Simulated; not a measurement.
**BSiH (singlet): wave-function methods side by side at distance Si1–H3 = 2.400 Å, 6-31G**

An exercise on one series of results from a longer session: the logs are not shown, and one member is left open.

Computed with an electronic-structure code, Gaussian basis. Level: 6-31G, core rule «outside noble gas», up to 6 orbitals frozen.

Plan: UHF; CCSD(T) on RHF; CCSD(T) on UHF; BCCD(T) on RHF; CISD; CCSDT(Q) on RHF; CCSDT(Q) on UHF; CISDTQ; CCSDTQ on RHF; CCSDTQ on UHF; CASSCF and MRCISD+Q, 2 electrons in 2 orbitals; CASSCF and NEVPT2, 2 electrons in 2 orbitals; CASSCF and MRCISD+Q, 8 electrons in 9 orbitals; CASSCF and MRCISD+Q(relaxed), 8 electrons in 9 orbitals; CASSCF and NEVPT2, 8 electrons in 9 orbitals; Full CI.

29 further runs of the same task are left out: 12 for a known fault of the program, 13 that didn't finish, 4 set aside as unsound or not needed.

### What is computed

The geometry derives from a PBE0/def2-TZVP stationary point (not a proven minimum). One bond is set to the value named and the two fragments are kept rigid.

3 atoms, charge 0, spin multiplicity 1.

Atoms are counted from 1 here; the program's logs count them from 0.

Bond lengths: Si1–B2 2.039 Å.

Set-up of the first run:

The input, in.yaml:

```yaml
crystal:
  periodic: [false, false, false]
  atoms:
    - {symbol: Si, position_ang: [0.000000, 0.000000, -0.120481]}
    - {symbol: B, position_ang: [0.000000, 0.000000, -2.159037]}
    - {symbol: H, position_ang: [0.000000, 0.000000, 2.279519]}
basis:
  gaussian: {orbitals: 6-31G}
magnetization: {spin_polarized: true, initial_magnetization: 0}
hamiltonian: {xc: hf}
output: {orbitals: {seedname: orbitals}}
```

Started as:

```
> dft run in.yaml --threads 1 --pin off --events-out ev --progress --plain --max-ram 2393MiB
```

Steps of the session up to this table: UHF; CCSD(T) on RHF; CCSD(T) on UHF; BCCD(T) on RHF; CISD; CCSDT(Q) on RHF; CCSDT(Q) on UHF; CISDTQ; CCSDTQ on RHF; CCSDTQ on UHF; CASSCF and MRCISD+Q, 2 electrons in 2 orbitals; CASSCF and NEVPT2, 2 electrons in 2 orbitals; CASSCF and MRCISD+Q, 8 electrons in 9 orbitals; CASSCF and MRCISD+Q(relaxed), 8 electrons in 9 orbitals; CASSCF and NEVPT2, 8 electrons in 9 orbitals; Full CI.

One of the session's tables, all rows but one given; the rest of the session is left out.

It belongs to the step «Misses and costs». 

```
                   method  from FCI (meV)
                      RHF         +5073.8
                     RMP2         +1873.9
                     CISD         +1017.4
                    RCCSD          +479.6
                 RCCSD(T)          +142.8
                  BCCD(T)          +148.4
                   RCCSDT           +99.8
                   CISDTQ               ?
                RCCSDT(Q)           +33.2
                  RCCSDTQ           +10.6
           CASSCF valence          +796.5
           NEVPT2 valence          +225.8
           MRCISD valence           +20.1
         MRCISD+Q valence            +1.5
MRCISD+Q(relaxed) valence            -5.6
                      FCI               0
```

Q: Estimate the row for CISDTQ from the others.

As computed: from FCI (meV): +136.2. In the column «from FCI (meV)» it lies between RCCSDT (+99.8) and RCCSD(T) (+142.8).

Not comparable, so not listed: CASSCF and MRCISD+Q, 2 electrons in 2 orbitals (they don't share determinant, frozen orbitals or solution with the rows shown, or repeat one).

To keep in mind: The report flags that the cluster equations may have other roots. Left out of the table: CASSCF pair, NEVPT2 pair (the active space lost an orbital or holds another state than full CI finds). Left out of the table: UHF, UMP2, UCCSD, UCCSD(T), UCCSDT, UCCSDT(Q), UCCSDTQ (another determinant or state than the rows shown). The program flags RCCSD(T), BCCD(T), RCCSDT(Q), RCCSDTQ as in doubt, so those rows may rest on another solution; read them beside their warnings. MRCISD+Q(relaxed) valence falls below full CI: the +Q correction isn't variational, and the cores differ from full CI's. Warnings in the runs' records: large orbital response, passed over end.

Timing: 15 timed runs behind this (inputs of 3 atoms) needed 0.36 to 61 s of wall time each (median 1.9 s), on one thread of Arm Neoverse V2. Among them: BCCD(T)/6-31G, 0.75 s; CCSD(T)/6-31G (2 runs), 0.81 to 3.7 s each; CCSDT(Q)/6-31G (2 runs), 1.4 to 7 s each; CCSDTQ/6-31G (2 runs), 8.5 to 61 s each. Each time covers all that its run computed. The hosts were shared, and the program was a development build.
